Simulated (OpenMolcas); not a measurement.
# OCS (carbonyl sulfide), step by step

Wanted: the energy (UHF/STO-3G), then the energy (CASSCF(2,2)/STO-3G), then the energy (CASPT2(2,2)/STO-3G), then the energy (SC-NEVPT2(2,2)/STO-3G), then the energy (MRCI(2,2)/STO-3G) of OCS (carbonyl sulfide). 

The results are computed with OpenMolcas 26.06.

2 further runs of the same task are left out: 1 for a known fault of the program, 1 that didn't finish.

### 1 Starting point

The species is OCS (3 atoms), meant as a singlet with charge 0. SMILES: `O=C=S`. The O1–C2 distance was set to 2.305 Å, away from the relaxed value. At this shape a bond of the SMILES string is far longer than usual.

Bond lengths: C2–S3 1.558 Å. A long bond or contact: O1–C2 2.305 Å.

### 2 A single-point energy at UHF/STO-3G (run 1)

Contents of step1.input:

```
* COS Hartree-Fock

&gateway
  baslib=$CurrDir
  basisset
  O.STO-3G....
  O1 1.747211 1.296998 1.103201 angstrom
  End of Basis
  basisset
  C.STO-3G....
  C2 0.096740 0.071800 0.061080 angstrom
  End of Basis
  basisset
  S.STO-3G....
  S3 -1.018720 -0.756210 -0.643230 angstrom
  End of Basis

&seward

&scf
  uhf
  scramble=0.25
  prorbitals=1 1
```

The basis set STO-3G is read from a file made from the Basis Set Exchange's data (not shown).

Command:

```console
$ export MOLCAS_MEM=1860
$ pymolcas step1.input > step1.log
```

The log of the run:

```text
--- Start Module: gateway ---
[...]
--- Stop Module: gateway /rc=_RC_ALL_IS_WELL_ ---
--- Start Module: seward ---
[...]
      Basis functions           19
--- Stop Module: seward /rc=_RC_ALL_IS_WELL_ ---
--- Start Module: scf ---
[...]
       Convergence after  79 Iterations
[...]
::    Total SCF energy                               -504.2191657742
[...]
      Total spin, S                                     0.6155434270
[...]
      Total electronic charge=   30.000000
      Total            charge=   -0.000000
[...]
      Dipole Moment (debye):
      Origin of the operator (angstrom)=   -0.0578   -0.0429   -0.0365
                   X= -8.1849E-01               Y= -6.0769E-01               Z= -5.1677E-01           Total=  1.1429E+00
      Quadrupole Moment (debye*angstrom):
[...]
--- Stop Module: scf /rc=_RC_ALL_IS_WELL_ ---
[...]
```

It took 2.6 s on 1 thread of Arm Neoverse V2, shared host; peak memory 0.37 GiB.

### 3 A single-point energy at CASSCF(2,2)/STO-3G (run 2)

Contents of step2.inp:

```
* COS CASSCF
&gateway
baslib=$CurrDir
basisset
O.STO-3G....
O1 1.747211 1.296998 1.103201 angstrom
End of Basis
basisset
C.STO-3G....
C2 0.096740 0.071800 0.061080 angstrom
End of Basis
basisset
S.STO-3G....
S3 -1.018720 -0.756210 -0.643230 angstrom
End of Basis
&seward
&rasscf
fileorb=$CurrDir/step1.UnaOrb
spin=1
nactel=2 0 0
inactive=14
ras2=2
orblisting=Nothing
```

The basis set STO-3G is read from a file made from the Basis Set Exchange's data (not shown).

Command:

```console
$ export MOLCAS_MEM=1860
$ pymolcas step2.inp > step2.log
```

The log of the run:

```text
--- Start Module: gateway ---
[...]
--- Stop Module: gateway /rc=_RC_ALL_IS_WELL_ ---
--- Start Module: seward ---
[...]
      Basis functions           19
--- Stop Module: seward /rc=_RC_ALL_IS_WELL_ ---
--- Start Module: rasscf ---
[...]
      Number of active orbitals                  2
[...]
      Spin quantum number                      0.0
[...]
      Active orbitals                            2
[...]
      Number of CSFs                             3
[...]
      Number of root(s) required                 1
[...]
      Convergence after  8 iterations
[...]
      printout of CI-coefficients larger than  0.05 for root  1
      energy=    -504.175953
      conf/sym  11     Coeff  Weight
             1  20   0.84394 0.71224
             3  02  -0.53643 0.28776
      Natural orbitals and occupation numbers for root  1
      sym 1:   1.424479   0.575521
      ************************************************************************************************************************
      *                                                    Final results                                                     *
[...]
::    RASSCF root number  1 Total energy:   -504.17595312
[...]
      Total electronic charge=   30.000000
      Total            charge=   -0.000000
[...]
      Dipole Moment (debye):
      Origin of the operator (angstrom)=   -0.0578   -0.0429   -0.0365
                   X= -9.7055E-01               Y= -7.2044E-01               Z= -6.1279E-01           Total=  1.3552E+00
      Quadrupole Moment (debye*angstrom):
[...]
--- Stop Module: rasscf /rc=_RC_ALL_IS_WELL_ ---
[...]
```

It took 1.4 s on 1 thread of Arm Neoverse V2, shared host; peak memory 0.37 GiB.

### 4 A single-point energy at CASPT2(2,2)/STO-3G (run 3)

Contents of step3.input:

```
&GATEWAY
BasLib
$CurrDir
BasisSet
O.STO-3G....
O1 1.747211 1.296998 1.103201 angstrom
End of Basis
BasisSet
C.STO-3G....
C2 0.096740 0.071800 0.061080 angstrom
End of Basis
BasisSet
S.STO-3G....
S3 -1.018720 -0.756210 -0.643230 angstrom
End of Basis
&SEWARD
&RASSCF
FileOrb
$CurrDir/step2.RasOrb
Spin
1
Nactel
2 0 0
Inactive
14
Ras2
2
OrbListing
Nothing
&CASPT2
Imaginary
0.1
Frozen
7
```

The basis set STO-3G is read from a file made from the Basis Set Exchange's data (not shown).

Command:

```console
$ export MOLCAS_MEM=1860
$ pymolcas step3.input > step3.log
```

The log of the run:

```text
--- Start Module: gateway ---
[...]
--- Stop Module: gateway /rc=_RC_ALL_IS_WELL_ ---
[...]
      Basis functions           19
[...]
--- Start Module: rasscf ---
[...]
      Number of active orbitals                  2
[...]
      Spin quantum number                      0.0
[...]
      Active orbitals                            2
[...]
      Number of CSFs                             3
[...]
      Number of root(s) required                 1
[...]
      Convergence after  4 iterations
[...]
      printout of CI-coefficients larger than  0.05 for root  1
      energy=    -504.175953
      conf/sym  11     Coeff  Weight
             1  20   0.84394 0.71224
             3  02  -0.53643 0.28776
      Natural orbitals and occupation numbers for root  1
      sym 1:   1.424479   0.575521
      ************************************************************************************************************************
      *                                                    Final results                                                     *
[...]
::    RASSCF root number  1 Total energy:   -504.17595312
[...]
      Total electronic charge=   30.000000
      Total            charge=   -0.000000
[...]
      Dipole Moment (debye):
      Origin of the operator (angstrom)=   -0.0578   -0.0429   -0.0365
                   X= -9.7063E-01               Y= -7.2050E-01               Z= -6.1285E-01           Total=  1.3553E+00
      Quadrupole Moment (debye*angstrom):
[...]
--- Stop Module: rasscf /rc=_RC_ALL_IS_WELL_ ---
--- Start Module: caspt2 ---
[...]
 ###    WARNING: User changed nr of frozen orbitals.                         ###
 ###############################################################################
[...]
      E2 (Variational):          -0.1312193409
      Total energy:            -504.3071724635
[...]
      Reference weight:           0.91633
[...]
::    CASPT2 Root  1     Total energy:   -504.30717246
[...]
--- Stop Module: caspt2 /rc=_RC_ALL_IS_WELL_ ---
[...]
```

Run time: 1.4 s. Hardware: 1 thread of Arm Neoverse V2, shared host; peak memory 0.37 GiB.

### 5 The energy at SC-NEVPT2(2,2)/STO-3G (run 4)

Contents of step4.inp:

```
&GATEWAY
 BASLIB = $CurrDir
 BASISSET
 O.STO-3G....
 O1 1.747211 1.296998 1.103201 angstrom
 End of Basis
 BASISSET
 C.STO-3G....
 C2 0.096740 0.071800 0.061080 angstrom
 End of Basis
 BASISSET
 S.STO-3G....
 S3 -1.018720 -0.756210 -0.643230 angstrom
 End of Basis

&SEWARD

&RASSCF
 FILEORB = $CurrDir/step2.RasOrb
 SPIN = 1
 NACTEL = 2 0 0
 INACTIVE = 14
 RAS2 = 2
 ORBLISTING = Nothing

&CASPT2
 SC-NEVPT2
 FROZEN = 7
```

The basis set STO-3G is read from a file made from the Basis Set Exchange's data (not shown).

Command:

```console
$ export MOLCAS_MEM=1860
$ pymolcas step4.inp > step4.log
```

The log of the run:

```text
--- Start Module: gateway ---
[...]
--- Stop Module: gateway /rc=_RC_ALL_IS_WELL_ ---
[...]
      Basis functions           19
[...]
--- Start Module: rasscf ---
[...]
      Number of active orbitals                  2
[...]
      Spin quantum number                      0.0
[...]
      Active orbitals                            2
[...]
      Number of CSFs                             3
[...]
      Number of root(s) required                 1
[...]
      Convergence after  4 iterations
[...]
      printout of CI-coefficients larger than  0.05 for root  1
      energy=    -504.175953
      conf/sym  11     Coeff  Weight
             1  20   0.84394 0.71224
             3  02  -0.53643 0.28776
      Natural orbitals and occupation numbers for root  1
      sym 1:   1.424479   0.575521
      ************************************************************************************************************************
      *                                                    Final results                                                     *
[...]
::    RASSCF root number  1 Total energy:   -504.17595312
[...]
      Total electronic charge=   30.000000
      Total            charge=   -0.000000
[...]
      Dipole Moment (debye):
      Origin of the operator (angstrom)=   -0.0578   -0.0429   -0.0365
                   X= -9.7063E-01               Y= -7.2050E-01               Z= -6.1285E-01           Total=  1.3553E+00
      Quadrupole Moment (debye*angstrom):
[...]
--- Stop Module: rasscf /rc=_RC_ALL_IS_WELL_ ---
--- Start Module: caspt2 ---
[...]
 ###    WARNING: User changed nr of frozen orbitals.                         ###
 ###############################################################################
[...]
      E2 (Variational):          -0.1299932784
[...]
      E2 (Variational):          -0.1299926840
      Total energy:            -504.3059458065
[...]
      Reference weight:           0.91664
[...]
::    SC-NEVPT2 Root  1     Total energy:   -504.30594581
[...]
--- Stop Module: caspt2 /rc=_RC_ALL_IS_WELL_ ---
[...]
```

It took 1.4 s on 1 thread of Arm Neoverse V2, shared host; peak memory 0.37 GiB.

### 6 The energy at MRCI(2,2)/STO-3G (run 5)

Contents of step5.input:

```
&GATEWAY
BasLib
$CurrDir
BasisSet
O.STO-3G....
O1 1.747211 1.296998 1.103201 angstrom
End of Basis
BasisSet
C.STO-3G....
C2 0.096740 0.071800 0.061080 angstrom
End of Basis
BasisSet
S.STO-3G....
S3 -1.018720 -0.756210 -0.643230 angstrom
End of Basis
&SEWARD
&RASSCF
FileOrb
$CurrDir/step2.RasOrb
Spin
1
Nactel
2 0 0
Inactive
14
Ras2
2
OrbListing
Nothing
&MOTRA
LumOrb
Frozen
7
&GUGA
Electrons
16
Spin
1
Inactive
7
Active
2
CIAll
1
&MRCI
SDCI
```

The basis set STO-3G is read from a file made from the Basis Set Exchange's data (not shown).

Command:

```console
$ export MOLCAS_MEM=1860
$ pymolcas step5.input > step5.log
```

The log of the run:

```text
--- Start Module: gateway ---
[...]
--- Stop Module: gateway /rc=_RC_ALL_IS_WELL_ ---
[...]
      Basis functions           19
[...]
      Number of active orbitals                  2
[...]
      Spin quantum number                      0.0
[...]
      Active orbitals                            2
[...]
      Number of CSFs                             3
[...]
      Number of root(s) required                 1
[...]
      Convergence after  4 iterations
[...]
      printout of CI-coefficients larger than  0.05 for root  1
      energy=    -504.175953
      conf/sym  11     Coeff  Weight
             1  20   0.84394 0.71224
             3  02  -0.53643 0.28776
      Natural orbitals and occupation numbers for root  1
      sym 1:   1.424479   0.575521
      ************************************************************************************************************************
      *                                                    Final results                                                     *
[...]
::    RASSCF root number  1 Total energy:   -504.17595312
[...]
      Dipole Moment (debye):
      Origin of the operator (angstrom)=   -0.0578   -0.0429   -0.0365
                   X= -9.7063E-01               Y= -7.2050E-01               Z= -6.1285E-01           Total=  1.3553E+00
      Quadrupole Moment (debye*angstrom):
[...]
      *** WARNING: Default frozen orbitals is overwritten by user input.
      *** Default values:   7
[...]
--- Start Module: guga ---
[...]
--- Stop Module: guga /rc=_RC_ALL_IS_WELL_ ---
--- Start Module: mrci ---
[...]
       (But an ACPF correction will be computed)
       USE THE DEFAULT ACPF G-VALUE GFAC=  0.12500000000000000
[...]
                      CI ENERGY:  -504.30243800
[...]
                ACPF CORRECTION:    -0.01235039
[...]
      Total electronic charge=   30.000000
      Total            charge=   -0.000000
[...]
     ACPF CORRECTION:     -0.01235039
[...]
  CI State   1     Total energy:   -504.30243800     QDav:     -0.01431440     QACPF:     -0.01235039
[...]
--- Stop Module: mrci /rc=_RC_ALL_IS_WELL_ ---
[...]
```

Wall time 1.5 s (1 thread of Arm Neoverse V2, shared host); peak memory 0.37 GiB.

### 7 What came out

```
                                                    quantity          value
                             run 1, UHF/STO-3G: total energy  -504.21917 Eh
                            run 1, UHF/STO-3G: dipole moment         1.14 D
                              run 1, UHF/STO-3G: HOMO energy       -8.95 eV
                              run 1, UHF/STO-3G: LUMO energy        6.49 eV
                            run 1, UHF/STO-3G: HOMO–LUMO gap       15.44 eV
                                     run 1, UHF/STO-3G: ⟨S²⟩          0.994
                     run 2, CASSCF(2,2)/STO-3G: total energy  -504.17595 Eh
   run 2, CASSCF(2,2)/STO-3G: dipole moment (CASSCF density)         1.36 D
                     run 3, CASPT2(2,2)/STO-3G: total energy  -504.30717 Eh
   run 3, CASPT2(2,2)/STO-3G: dipole moment (CASSCF density)         1.36 D
                  run 4, SC-NEVPT2(2,2)/STO-3G: total energy  -504.30595 Eh
run 4, SC-NEVPT2(2,2)/STO-3G: dipole moment (CASSCF density)         1.36 D
                       run 5, MRCI(2,2)/STO-3G: total energy  -504.30244 Eh
     run 5, MRCI(2,2)/STO-3G: dipole moment (CASSCF density)         1.36 D
```

In words: ⟨S²⟩ (run 1, UHF/STO-3G) is 0.99 where a pure singlet has 0.00: the reference is spin-contaminated. Mulliken charges (run 1, UHF/STO-3G) run from -0.09 on C2 to +0.11 on S3. Mulliken charges (run 2, CASSCF(2,2)/STO-3G) run from -0.09 on C2 to +0.12 on S3. Mulliken charges (run 3, CASPT2(2,2)/STO-3G) of the CASSCF density run from -0.09 on C2 to +0.12 on S3; they depend strongly on the basis. Mulliken charges (run 4, SC-NEVPT2(2,2)/STO-3G) of the CASSCF density run from -0.09 on C2 to +0.12 on S3.
